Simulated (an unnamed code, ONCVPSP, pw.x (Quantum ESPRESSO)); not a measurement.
## pw.x on fcc Ra: one setting changed

Potential: optimised norm-conserving Vanderbilt (ONCV), ONCVPSP 4.0.1.1 (patched build), PBE; core [Xe] 4f14 5d10, reference 6s2 6p6 7s2; waves: 6s+7s: rc 2.65 bohr, ncon 4, nbas 7, qcut 6 1/bohr, 2 projectors; 6p: rc 2.35 bohr, ncon 4, nbas 7, qcut 3.9 1/bohr, 3 projectors, debl 1.2 Ha; d scattering state at 0.15 Ha: rc 2.90 bohr, ncon 4, nbas 7, qcut 3.5 1/bohr, 2 projectors, debl 2.1 Ha; local part: polynomial inside 1.60 bohr (lpopt 2, dvloc0 2 Ha); core correction: Teter function, fcfact 5.5, rcfact 1.3. In the d channel the program set the typed energies aside and used 0.050, 2.150 Ha.

The reference run (k-mesh 9³, cutoffs 60/240 Ry, Fermi–Dirac 0.01 Ry, mixing_beta 0.4, conv_thr 1e-9, no spin) gives 0.42 GPa at 68.232 Å³/atom, where all-electron LAPW gives 0.38 GPa. This run, with its own iteration cap, changes nspin = 2 with starting_magnetization to 0.5.

```
&control
  calculation='scf', prefix='x', pseudo_dir='./', outdir='./tmp', tstress=.true., disk_io='none'
/
&system
  ibrav=0, nat=1, ntyp=1, ecutwfc=60, ecutrho=240, nbnd=12,
  occupations='smearing', smearing='fd', degauss=0.01, nspin=2, starting_magnetization(1)=0.5
/
&electrons
  conv_thr=1e-09, mixing_beta=0.4, electron_maxstep=50
/
ATOMIC_SPECIES
Ra 1.0 Ra.UPF
CELL_PARAMETERS angstrom
  0.00000000 3.24329188 3.24329188
  3.24329188 0.00000000 3.24329188
  3.24329188 3.24329188 0.00000000
ATOMIC_POSITIONS crystal
Ra 0.0000 0.0000 0.0000
K_POINTS automatic
9 9 9 0 0 0
```

```bash
pw.x < Ra.scf.in > Ra.scf.out
```

How does the run end?

It converges in 10 iterations; the free energy moves by +0.0 meV/atom and the pressure by +0.00 GPa. The result is that of the reference run.

```
Message from routine setup:
     using ibrav=0 with symmetry is DISCOURAGED, use correct ibrav instead
     lattice parameter (alat)  =       8.6676  a.u.
     unit-cell volume          =     460.4524 (a.u.)^3
     number of electrons       =        10.00
     number of Kohn-Sham states=           12
     kinetic-energy cutoff     =      60.0000  Ry
     charge density cutoff     =     240.0000  Ry
     scf convergence threshold =      1.0E-09
     Exchange-correlation= PBE
     atomic species   magnetization
     number of k points=    35  Fermi-Dirac smearing, width (Ry)=  0.0100
     iteration #  1     ecut=    60.00 Ry     beta= 0.40
     total energy              =     -55.11295734 Ry
     estimated scf accuracy    <       0.05819706 Ry
     total magnetization       =     0.98 Bohr mag/cell
     absolute magnetization    =     0.98 Bohr mag/cell
     iteration #  2     ecut=    60.00 Ry     beta= 0.40
     total energy              =     -55.18275610 Ry
     estimated scf accuracy    <       0.02228093 Ry
     total magnetization       =     0.76 Bohr mag/cell
     absolute magnetization    =     0.76 Bohr mag/cell
     iteration #  3     ecut=    60.00 Ry     beta= 0.40
     total energy              =     -55.19092698 Ry
     estimated scf accuracy    <       0.00015070 Ry
     total magnetization       =     0.32 Bohr mag/cell
     absolute magnetization    =     0.32 Bohr mag/cell
     [... 4 iterations left out ...]
     iteration #  8     ecut=    60.00 Ry     beta= 0.40
     total energy              =     -55.19274760 Ry
     estimated scf accuracy    <          8.0E-09 Ry
     total magnetization       =     0.00 Bohr mag/cell
     absolute magnetization    =     0.00 Bohr mag/cell
     iteration #  9     ecut=    60.00 Ry     beta= 0.40
     total energy              =     -55.19274776 Ry
     estimated scf accuracy    <          5.0E-09 Ry
     total magnetization       =     0.00 Bohr mag/cell
     absolute magnetization    =     0.00 Bohr mag/cell
     iteration # 10     ecut=    60.00 Ry     beta= 0.40
     the Fermi energy is     6.2488 ev
!    total energy              =     -55.19274782 Ry
     estimated scf accuracy    <          6.0E-10 Ry
     smearing contrib. (-TS)   =      -0.00590675 Ry
     The total energy is F=E-TS. E is the sum of the following terms:
     one-electron contribution =     -10.20999186 Ry
     hartree contribution      =       7.29495162 Ry
     xc contribution           =     -14.86837530 Ry
     ewald contribution        =     -37.40342552 Ry
     total magnetization       =     0.00 Bohr mag/cell
     absolute magnetization    =     0.00 Bohr mag/cell
     convergence has been achieved in  10 iterations
          total   stress  (Ry/bohr**3)                   (kbar)     P=        4.15
     Message from routine punch:
     Nothing written, as per user request (disk_io='none')
```

The run took about 67 s on one core of a shared host (Neoverse-V1, 32 threads, 247 GiB, load 26).

The version of Quantum ESPRESSO was 7.5.
